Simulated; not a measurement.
Born–Oppenheimer molecular dynamics of H6NSi (8 atoms, charge 0, multiplicity 2). It starts at the highest image of a converged band, a first-order saddle point between two minima.

Method: UKS r2SCAN/def2-SVP.

```json
{
 "ensemble": "NVE (velocity Verlet)",
 "time step": "0.5 fs",
 "steps asked": "200",
 "starting velocities drawn for": "100 K",
 "seed": "5265"
}
```

Frames 2.5 fs apart, positions in Å.

Velocities at 60 fs (Å/ps):

```
H -8.67 8.45 6.03
N -1.99 -2.41 -5.64
Si 1.50 1.44 3.80
H 5.69 -0.07 -5.81
H -2.32 -5.58 4.28
H 1.99 -1.42 -2.39
H -5.13 3.31 -13.34
H -5.78 -11.47 -16.32
```

```xyz
8
Properties=species:S:1:pos:R:3 time_fs=60 energy_less_start_eV=-0.030 T=139
H -0.760 0.388 0.186
N -1.033 -0.735 -1.760
Si 0.376 0.501 1.121
H -0.196 -0.218 -2.114
H -0.621 -1.614 -1.416
H -0.208 0.960 2.407
H 1.336 1.510 0.583
H 1.051 -0.828 1.198
8
Properties=species:S:1:pos:R:3 time_fs=62.5 energy_less_start_eV=-0.015 T=119
H -0.787 0.408 0.194
N -1.038 -0.740 -1.775
Si 0.379 0.505 1.130
H -0.193 -0.228 -2.123
H -0.624 -1.626 -1.405
H -0.198 0.956 2.410
H 1.324 1.517 0.553
H 1.036 -0.853 1.163
8
Properties=species:S:1:pos:R:3 time_fs=65 energy_less_start_eV=-0.009 T=112
H -0.811 0.425 0.200
N -1.041 -0.746 -1.790
Si 0.383 0.508 1.138
H -0.205 -0.254 -2.122
H -0.629 -1.619 -1.402
H -0.178 0.950 2.437
H 1.312 1.518 0.534
H 1.018 -0.861 1.140
8
Properties=species:S:1:pos:R:3 time_fs=67.5 energy_less_start_eV=-0.017 T=122
H -0.819 0.441 0.216
N -1.045 -0.753 -1.805
Si 0.385 0.511 1.144
H -0.200 -0.271 -2.128
H -0.637 -1.603 -1.402
H -0.143 0.942 2.479
H 1.303 1.513 0.528
H 0.998 -0.851 1.131
8
Properties=species:S:1:pos:R:3 time_fs=70 energy_less_start_eV=-0.032 T=142
H -0.811 0.456 0.247
N -1.051 -0.760 -1.820
Si 0.386 0.514 1.149
H -0.179 -0.275 -2.142
H -0.640 -1.605 -1.391
H -0.090 0.929 2.520
H 1.301 1.508 0.533
H 0.985 -0.836 1.135
8
Properties=species:S:1:pos:R:3 time_fs=72.5 energy_less_start_eV=-0.044 T=158
H -0.804 0.471 0.282
N -1.055 -0.766 -1.835
Si 0.385 0.518 1.153
H -0.180 -0.286 -2.151
H -0.644 -1.614 -1.376
H -0.021 0.909 2.547
H 1.313 1.506 0.546
H 0.985 -0.832 1.148
8
Properties=species:S:1:pos:R:3 time_fs=75 energy_less_start_eV=-0.058 T=175
H -0.818 0.486 0.309
N -1.058 -0.772 -1.851
Si 0.384 0.522 1.158
H -0.198 -0.304 -2.155
H -0.659 -1.605 -1.370
H 0.057 0.888 2.563
H 1.335 1.508 0.564
H 0.998 -0.840 1.166
8
Properties=species:S:1:pos:R:3 time_fs=77.5 energy_less_start_eV=-0.052 T=167
H -0.853 0.500 0.329
N -1.060 -0.780 -1.866
Si 0.383 0.526 1.163
H -0.199 -0.309 -2.167
H -0.681 -1.590 -1.367
H 0.132 0.871 2.580
H 1.360 1.509 0.586
H 1.014 -0.847 1.181
8
Properties=species:S:1:pos:R:3 time_fs=80 energy_less_start_eV=-0.033 T=143
H -0.892 0.516 0.353
N -1.065 -0.788 -1.881
Si 0.383 0.529 1.168
H -0.186 -0.305 -2.184
H -0.696 -1.593 -1.352
H 0.196 0.863 2.605
H 1.379 1.503 0.609
H 1.024 -0.841 1.189
8
Properties=species:S:1:pos:R:3 time_fs=82.5 energy_less_start_eV=-0.018 T=124
H -0.914 0.534 0.393
N -1.068 -0.794 -1.897
Si 0.384 0.532 1.173
H -0.190 -0.315 -2.194
H -0.704 -1.601 -1.336
H 0.244 0.863 2.631
H 1.389 1.493 0.627
H 1.023 -0.822 1.184
8
Properties=species:S:1:pos:R:3 time_fs=85 energy_less_start_eV=-0.019 T=125
H -0.916 0.554 0.448
N -1.071 -0.800 -1.912
Si 0.386 0.534 1.178
H -0.203 -0.335 -2.196
H -0.715 -1.587 -1.335
H 0.275 0.867 2.646
H 1.390 1.484 0.634
H 1.015 -0.805 1.166
8
Properties=species:S:1:pos:R:3 time_fs=87.5 energy_less_start_eV=-0.026 T=134
H -0.914 0.577 0.504
N -1.075 -0.808 -1.927
Si 0.388 0.537 1.185
H -0.196 -0.348 -2.203
H -0.726 -1.567 -1.338
H 0.289 0.874 2.645
H 1.388 1.482 0.625
H 1.004 -0.807 1.135
```

Of the whole run (100 fs, mean temperature of the second half 141 K): The conserved energy stayed within 0.043 meV per atom of its start (net change 0.017 meV per atom), so the integration is sound. The kinetic energy rose, since the run started high on the potential surface and went downhill. It ends in pieces (H2N + H4Si), so much of that is their flight and rotation, not heat. A run of 0.1 ps of so small a system gives no equilibrium averages.

Time of the run: 4.9 min on 2 threads of AMD EPYC 7R43 64-Core Processor (Zen 3), on a shared host, peak memory 0.18 GiB.
